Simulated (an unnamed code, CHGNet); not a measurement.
CaCO3 (R-3c, No. 167): properties by level of theory

| level (code) | lattice constant a (Å) | c axis length (Å) |
|---|---|---|
| CHGNet 0.3.0 | 5.071 | 17.062 |
| CHGNet-r²SCAN | 5.027 | 16.853 |
| PBEsol (unnamed code) | 4.994 | 16.882 |
| PBE-D3(BJ) (unnamed code) | 5.023 | 16.965 |
| PBE-D4 (unnamed code) | 5.023 | 16.989 |

Caveats: a distance lies near a switch of the dispersion term, which can move the cell (PBE-D4). The unnamed code's density-functional and Hartree–Fock values are scalar-relativistic unless marked +SOC, with PAW data made under PBE.

The unnamed code is a quantum-chemistry and plane-wave program.
